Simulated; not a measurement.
Ca₅Mg: from a trial structure to a relaxed crystal

Level of theory: DFT PBE, scalar-relativistic, plane waves, PAW. Cutoff 420 eV, Γ-centred k mesh, Gaussian smearing, no spin polarisation in the final step.

Ca₅Mg was placed on the sites of a reported Be5Au cell (F-43m, No. 216), with Mg in place of Au, Ca in place of Be, at a guessed volume.

```
Ca Mg
1.0
     0.00000    4.86989    4.86989
     4.86989    0.00000    4.86989
     4.86989    4.86989    0.00000
Ca Mg
5 1
Direct
  0.37500 0.87500 0.37500
  0.37500 0.37500 0.87500
  0.37500 0.37500 0.37500
  0.87500 0.37500 0.37500
  0.75000 0.75000 0.75000
  0.00000 0.00000 0.00000
```

Cell and atoms relax at zero pressure; the relaxation can't lower the symmetry of the start.

Formation energies are uncorrected and refer to the elements' standard structures at the same level.

Which crystal results?

It keeps F-43m (No. 216). Conventional cell: a = 9.964 Å. Ca on Wyckoff site e (4 atoms of the primitive cell) has 6 Ca at 3.51–3.53 Å, 3 Mg at 4.13 Å and 3 Ca at 4.13 Å; Ca on Wyckoff site d (1 atom of the primitive cell) is coordinated by 12 Ca at 4.13 Å and 4 Mg at 4.31 Å; Mg is coordinated by 16 Ca at 4.13–4.31 Å.

```
Ca Mg
1.0
     0.00000    4.98214    4.98214
     4.98214    0.00000    4.98214
     4.98214    4.98214    0.00000
Ca Mg
5 1
Cartesian
  6.2308 3.7335 3.7335
  6.2308 6.2308 6.2308
  3.7335 6.2308 3.7335
  3.7335 3.7335 6.2308
  2.4911 2.4911 2.4911
  0.0000 0.0000 0.0000
```

What are its volume, energy, density and gap?

The volume per atom is 41.22 Å³ and the density is 1.51 g/cm³. The energy over the elements is 0.20 eV/atom. The gap on the 8×8×8 mesh is 0 eV (a metal).

The final run used a 8×8×8 mesh on its 6-atom cell and 0.10 eV smearing. For metals, differences of a few meV/atom aren't resolved. Symmetry constrained the relaxation, so the result can be a saddle point. The steps took about 5 core-minutes in all.